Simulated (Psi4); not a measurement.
# BH2F− (SMILES [BH2-]F): U-wB97M-V/aug-cc-pVTZ (sweep point 9)

Aim: the vertical ionisation energy of BH2F− at U-wB97M-V/aug-cc-pVTZ (sweep point 9), from 2 runs. 

The calculation is run with Psi4 1.11.

## 1. The structure to begin with

The species is BH2F− (4 atoms), meant as a doublet with charge -1. As SMILES, `[BH2-]F`. Geometry: relaxed at GFN2-xTB.

Bond lengths: B1–F2 1.499 Å, B1–H3 1.242 Å, B1–H4 1.242 Å. Angles: F2–B1–H3 108.4°, F2–B1–H4 108.4°, H3–B1–H4 113.0°.

## 2. The energy at U-wB97M-V/aug-cc-pVTZ (sweep point 9)

job.dat reads:

```
memory 1600 mb

molecule system {
  -1 2
  B     -0.16315895     0.57528932     0.19347016
  F      1.95002729    -0.88594140     1.38509366
  H     -2.15493029    -0.63054492     0.48412894
  H      0.36804306     0.94119699    -2.06267386
  units au
  symmetry c1
}

set {
  basis                aug-cc-pVTZ
  reference            uks
  puream               true
  scf_type             pk
  dft_radial_points    99
  dft_spherical_points 590
  maxiter              150
}

energy_value, wavefunction = energy("wb97m-v", return_wfn=True)
```

Started as:

```bash
$ psi4 -i job.dat -o job.out -n 1
```

job.out, cut to the lines that bear on the results:

```text
[...]
  Running in c1 symmetry.
[...]
  Nuclear repulsion =   24.681591592779277
[...]
  Multiplicity = 2
[...]
  Nalpha       = 9
  Nbeta        = 8
[...]
    Number of basis functions: 138
[...]
   @UKS iter   1:  -125.78715889846890   -7.38497e-01   3.27770e-03 ADIIS/DIIS
[...]
   @UKS iter  10:  -125.89773485497690   -2.14482e-07   3.76146e-07 DIIS
[...]
   @S^2 Observed:                7.512668485E-01
[...]
    Orbital Energies [Eh]
    ---------------------
    Alpha Occupied:
       1A    -24.645215     2A     -6.702999     3A     -1.052855
       4A     -0.411080     5A     -0.306931     6A     -0.306732
       7A     -0.279028     8A     -0.179538     9A     -0.012705
    Alpha Virtual:
      10A      0.133945    11A      0.143740    12A      0.150368
      13A      0.164914    14A      0.173362    15A      0.249754
      16A      0.287814    17A      0.288442    18A      0.296138
      19A      0.317334    20A      0.329973    21A      0.341943
      22A      0.374076    23A      0.386955    24A      0.404941
      25A      0.410834    26A      0.433956    27A      0.458608
[...]
  @UKS Final Energy:  -125.89773485497690
   => Energetics <=
    Nuclear Repulsion Energy =             24.6815915927792773
    One-Electron Energy =                -226.6113258476818828
    Two-Electron Energy =                  86.9164417238906708
    DFT Exchange-Correlation Energy =     -10.9546757087703934
    Empirical Dispersion Energy =           0.0000000000000000
    VV10 Nonlocal Energy =                  0.0702333848054192
    Total Energy =                       -125.8977348549769033
[...]
 Multipole Moments:
 ------------------------------------------------------------------------------------
     Multipole            Electronic (a.u.)      Nuclear  (a.u.)        Total (a.u.)
 ------------------------------------------------------------------------------------
 L = 1.  Multiply by 2.5417464519 to convert [e a0] to [Debye]
 Dipole X            :          2.5867659           -1.7653708            0.8213951
 Dipole Y            :         -1.3602149            0.3023381           -1.0578767
 Dipole Z            :          1.7233090           -1.5623787            0.1609303
 Magnitude           :                                                    1.3489595
[...]
```

Wall time 2.2 min (1 thread of Intel Xeon Platinum 8259CL at 2.50GHz (Skylake/Cascade Lake), shared host); peak memory 1.1 GiB.

## 3. Singlet neutral BH2F at the same level

calc.in reads:

```
memory 1600 mb

molecule mol {
  0 1
  B     -0.16315895     0.57528932     0.19347016
  F      1.95002729    -0.88594140     1.38509366
  H     -2.15493029    -0.63054492     0.48412894
  H      0.36804306     0.94119699    -2.06267386
  units au
  symmetry c1
}

set basis aug-cc-pVTZ
set puream true
set scf_type pk
set dft_radial_points 99
set dft_spherical_points 590

e_tot, wfn = energy("wb97m-v", return_wfn=True)
```

Started as:

```bash
$ psi4 -n 1 calc.in calc.out
```

calc.out, cut to the lines that bear on the results:

```text
[...]
  Running in c1 symmetry.
[...]
  Nuclear repulsion =   24.681591592779277
[...]
  Multiplicity = 1
[...]
  Nalpha       = 8
  Nbeta        = 8
[...]
    Number of basis functions: 138
[...]
   @RKS iter   1:  -125.82931722526489   -7.80656e-01   2.54003e-03 ADIIS/DIIS
[...]
   @RKS iter   7:  -125.87452951017234   -3.29229e-07   6.63525e-07 DIIS
[...]
    Orbital Energies [Eh]
    ---------------------
    Doubly Occupied:
       1A    -24.899506     2A     -7.007398     3A     -1.297993
       4A     -0.659104     5A     -0.551024     6A     -0.547369
       7A     -0.522204     8A     -0.430020
[...]
  @RKS Final Energy:  -125.87452951017234
   => Energetics <=
    Nuclear Repulsion Energy =             24.6815915927792773
    One-Electron Energy =                -222.5091660246177696
    Two-Electron Energy =                  82.7434223119880414
    DFT Exchange-Correlation Energy =     -10.8578557309392405
    Empirical Dispersion Energy =           0.0000000000000000
    VV10 Nonlocal Energy =                  0.0674783406173353
    Total Energy =                       -125.8745295101723372
[...]
 Multipole Moments:
 ------------------------------------------------------------------------------------
     Multipole            Electronic (a.u.)      Nuclear  (a.u.)        Total (a.u.)
 ------------------------------------------------------------------------------------
 L = 1.  Multiply by 2.5417464519 to convert [e a0] to [Debye]
 Dipole X            :          1.2986804           -1.7653708           -0.4666904
 Dipole Y            :          0.2546829            0.3023381            0.5570210
 Dipole Z            :          1.4438721           -1.5623787           -0.1185067
 Magnitude           :                                                    0.7362854
[...]
```

Run time: 80 s. Hardware: 1 thread of Intel Xeon Platinum 8259CL at 2.50GHz (Skylake/Cascade Lake), shared host; peak memory 1.1 GiB.

## 4. What came out

Level: U-wB97M-V/aug-cc-pVTZ (sweep point 9).

| quantity | value |
| --- | --- |
| doublet BH2F−: total energy | -125.89773 Eh |
| doublet BH2F−: HOMO energy (highest over α and β) | -0.35 eV |
| doublet BH2F−: LUMO energy (lowest over α and β) | 3.64 eV |
| doublet BH2F−: ⟨S²⟩ | 0.751 |
| singlet neutral BH2F: total energy | -125.87453 Eh |
| singlet neutral BH2F: dipole moment | 1.87 D |
| singlet neutral BH2F: HOMO energy | -11.70 eV |
| singlet neutral BH2F: LUMO energy | -0.94 eV |
| singlet neutral BH2F: HOMO–LUMO gap | 10.76 eV |
| vertical detachment energy (to the singlet neutral) | 0.631 eV |

What this shows: The vertical ionisation energy comes to 0.63 eV (14.6 kcal/mol). 
